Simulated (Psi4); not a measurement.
# C3H2O− (SMILES [O-][C]1C=C1): U-revPBE/aug-cc-pVDZ

What is the vertical ionisation energy of C3H2O− at U-revPBE/aug-cc-pVDZ? 

The calculation is run with Psi4 1.11.

## Step 1: The molecule

C3H2O−: 6 atoms, total charge -1, spin state doublet. SMILES: `[O-][C]1C=C1`. Geometry: relaxed at GFN2-xTB.

Bond lengths: O1–C2 1.238 Å, C2–C3 1.412 Å, C2–C4 1.410 Å, C3–C4 1.485 Å, C3–H5 1.094 Å, C4–H6 1.093 Å. Angles: O1–C2–C3 148.2°, O1–C2–C4 148.2°, C3–C2–C4 63.5°, C2–C3–C4 58.2°, C2–C4–C3 58.3°, C2–C3–H5 130.6°, C4–C3–H5 131.6°, C2–C4–H6 130.9°, C3–C4–H6 131.9°.

## Step 2: A single-point energy at U-revPBE/aug-cc-pVDZ

c3h2o.xyz

```xyz
6
C3H2O
O      0.414620    -1.583530     1.109650
C      0.070660    -0.676800     0.340290
C      0.291900     0.022300    -0.866390
C     -0.838520     0.357820     0.037090
H      1.152460     0.608270    -1.201790
H     -1.091120     1.271950     0.581150
```

calc.py

```python
import psi4

psi4.set_memory(1600000000)
psi4.set_num_threads(1)
psi4.set_output_file('output.dat', False)

with open('c3h2o.xyz') as f:
    atoms = ''.join(f.readlines()[2:])
mol = psi4.geometry('-1 2\n' + atoms + 'symmetry c1')

options = {'basis': 'aug-cc-pVDZ', 'reference': 'uks', 'puream': True, 'e_convergence': 1e-09, 'd_convergence': 1e-08, 'scf_type': 'pk', 'dft_radial_points': 99, 'dft_spherical_points': 590, 'maxiter': 200}
psi4.set_options(options)

energy_value, wavefunction = psi4.energy('revpbe', molecule=mol, return_wfn=True)
print(f'total energy {energy_value:.8f} hartree = {energy_value * 27.211386:.5f} eV')
for k, v in sorted(psi4.core.scalar_variables().items()):
    print(f'{k:45s} {v:18.10f}')
```

Command:

```sh
$ python calc.py
```

output.dat:

```text
[...]
  Running in c1 symmetry.
[...]
  Nuclear repulsion =   94.329176077235644
[...]
  Multiplicity = 2
[...]
  Nalpha       = 15
  Nbeta        = 14
[...]
    Number of basis functions: 110
[...]
   @UKS iter   1:  -190.06580339984959    5.93184e-02   8.67962e-03 ADIIS/DIIS
[...]
   @UKS iter  14:  -190.62222698079748   -4.97380e-12   6.09697e-09 DIIS
[...]
   @S^2 Observed:                7.580836916E-01
[...]
    Orbital Energies [Eh]
    ---------------------
    Alpha Occupied:
       1A    -18.555478     2A     -9.773243     3A     -9.708726
       4A     -9.708575     5A     -0.726688     6A     -0.583354
       7A     -0.316473     8A     -0.273314     9A     -0.202878
      10A     -0.154148    11A     -0.145475    12A     -0.085830
      13A     -0.036126    14A      0.008188    15A      0.081279
    Alpha Virtual:
      16A      0.103845    17A      0.112293    18A      0.145934
      19A      0.157853    20A      0.175927    21A      0.189923
      22A      0.197594    23A      0.202758    24A      0.213414
      25A      0.221286    26A      0.224369    27A      0.231268
[...]
  @UKS Final Energy:  -190.62222698079748
   => Energetics <=
    Nuclear Repulsion Energy =             94.3291760772356440
    One-Electron Energy =                -450.9979518386676887
    Two-Electron Energy =                 191.7397824535029827
    DFT Exchange-Correlation Energy =     -25.6932336728684554
    Empirical Dispersion Energy =           0.0000000000000000
    VV10 Nonlocal Energy =                  0.0000000000000000
    Total Energy =                       -190.6222269807974783
[...]
 Multipole Moments:
 ------------------------------------------------------------------------------------
     Multipole            Electronic (a.u.)      Nuclear  (a.u.)        Total (a.u.)
 ------------------------------------------------------------------------------------
 L = 1.  Multiply by 2.5417464519 to convert [e a0] to [Debye]
 Dipole X            :          0.2945332            0.0253159            0.3198491
 Dipole Y            :         -2.1645660            2.6945073            0.5299413
 Dipole Z            :          1.1822894           -0.9682148            0.2140746
 Magnitude           :                                                    0.6549574
[...]
```

Standard output:

```text
total energy -190.62222698 hartree = -5187.09500 eV
CURRENT ENERGY                                   -190.6222269808
CURRENT REFERENCE ENERGY                         -190.6222269808
DD SOLVATION ENERGY                                 0.0000000000
DFT FUNCTIONAL TOTAL ENERGY                      -190.6222269808
DFT TOTAL ENERGY                                 -190.6222269808
DFT VV10 ENERGY                                     0.0000000000
DFT XC ENERGY                                     -25.6932336729
GRID ELECTRONS ALPHA                               15.0000008944
GRID ELECTRONS BETA                                14.0000005743
GRID ELECTRONS TOTAL                               29.0000014687
NUCLEAR REPULSION ENERGY                           94.3291760772
ONE-ELECTRON ENERGY                              -450.9979518387
PCM POLARIZATION ENERGY                             0.0000000000
PE ENERGY                                           0.0000000000
SCF ITERATION ENERGY                             -190.6222269808
SCF ITERATIONS                                     14.0000000000
SCF TOTAL ENERGY                                 -190.6222269808
TWO-ELECTRON ENERGY                               191.7397824535
XC GRID RADIAL POINTS                              99.0000000000
XC GRID SPHERICAL POINTS                          590.0000000000
XC GRID TOTAL POINTS                           339000.0000000000
```

It took 37 s on 1 thread of Intel Xeon Platinum 8488C (Sapphire Rapids), shared host; peak memory 0.54 GiB.

## Step 3: Singlet neutral C3H2O: energy and gradient at revPBE/aug-cc-pVDZ

c3h2o.inp

```
memory 1600 mb

molecule geom {
  0 1
  O      0.78351825    -2.99243801     2.09693459
  C      0.13352805    -1.27896664     0.64305490
  C      0.55161106     0.04214089    -1.63723982
  C     -1.58457315     0.67618180     0.07008994
  H      2.17783377     1.14946371    -2.27105396
  H     -2.06191797     2.40363714     1.09821434
  units bohr
  symmetry c1
  no_reorient
  no_com
}

set globals {
  basis aug-cc-pVDZ
  puream true
  e_convergence 1e-09
  d_convergence 1e-08
  scf_type pk
  dft_radial_points 99
  dft_spherical_points 590
}

result, w = gradient('revpbe', return_wfn=True)
print_variables()
```

Command:

```sh
$ psi4 -i c3h2o.inp -o c3h2o.out -n 1
```

c3h2o.out:

```text
[...]
  Running in c1 symmetry.
[...]
  Nuclear repulsion =   94.329176119616520
[...]
  Multiplicity = 1
[...]
  Nalpha       = 14
  Nbeta        = 14
[...]
    Number of basis functions: 110
[...]
   @RKS iter   1:  -190.28349111690969   -1.58369e-01   6.73289e-03 DIIS/ADIIS
[...]
   @RKS iter  14:  -190.59171753900503   -9.09495e-13   7.31424e-10 DIIS
[...]
    Orbital Energies [Eh]
    ---------------------
    Doubly Occupied:
       1A    -18.786240     2A    -10.017101     3A     -9.985911
       4A     -9.985772     5A     -0.954384     6A     -0.839097
       7A     -0.562089     8A     -0.518489     9A     -0.429081
      10A     -0.388631    11A     -0.381723    12A     -0.328765
      13A     -0.268167    14A     -0.220292
[...]
  @RKS Final Energy:  -190.59171753900503
   => Energetics <=
    Nuclear Repulsion Energy =             94.3291761196165197
    One-Electron Energy =                -444.1585840496479705
    Two-Electron Energy =                 184.6496028118221489
    DFT Exchange-Correlation Energy =     -25.4119124207957512
    Empirical Dispersion Energy =           0.0000000000000000
    VV10 Nonlocal Energy =                  0.0000000000000000
    Total Energy =                       -190.5917175390050318
[...]
 Multipole Moments:
 ------------------------------------------------------------------------------------
     Multipole            Electronic (a.u.)      Nuclear  (a.u.)        Total (a.u.)
 ------------------------------------------------------------------------------------
 L = 1.  Multiply by 2.5417464519 to convert [e a0] to [Debye]
 Dipole X            :         -1.1203760            0.9874576           -0.1329184
 Dipole Y            :         25.0390346          -23.7502669            1.2887677
 Dipole Z            :        -10.7008705           10.0580672           -0.6428033
 Magnitude           :                                                    1.4463006
[...]
  -Total Gradient:
     Atom            X                  Y                   Z
    ------   -----------------  -----------------  -----------------
       1        0.000035961395    -0.022347231954     0.008416243133
       2        0.002378914841     0.087922059780    -0.029063161076
       3        0.030915384065    -0.038110111827    -0.036718977036
       4       -0.050946070101    -0.014078865933     0.030272575146
       5        0.001455241154    -0.004457954871     0.019632812314
       6        0.016160855316    -0.008928418985     0.007461057201
[...]
```

It took 35 s on 1 thread of Intel Xeon Platinum 8488C (Sapphire Rapids), shared host; peak memory 0.54 GiB.

## Step 4: Outcome

At U-revPBE/aug-cc-pVDZ:

```
                                           quantity          value
                       doublet C3H2O−: total energy  -190.62223 Eh
 doublet C3H2O−: HOMO energy (highest over α and β)        2.21 eV
  doublet C3H2O−: LUMO energy (lowest over α and β)        2.83 eV
                               doublet C3H2O−: ⟨S²⟩          0.758
                singlet neutral C3H2O: total energy  -190.59172 Eh
               singlet neutral C3H2O: dipole moment         3.68 D
                 singlet neutral C3H2O: HOMO energy       -5.99 eV
                 singlet neutral C3H2O: LUMO energy       -4.02 eV
               singlet neutral C3H2O: HOMO–LUMO gap        1.98 eV
    singlet neutral C3H2O: largest force on an atom     4.763 eV/Å
vertical detachment energy (to the singlet neutral)       0.830 eV
```

What this shows: Removing an electron at fixed nuclei costs 0.83 eV (19.1 kcal/mol). Only the singlet of the ionised species was computed; a triplet could lie lower. The HOMO (doublet C3H2O−) lies at positive energy, 2.21 eV, as semi-local functionals often give for anions; only total energies tell whether the electron is bound.
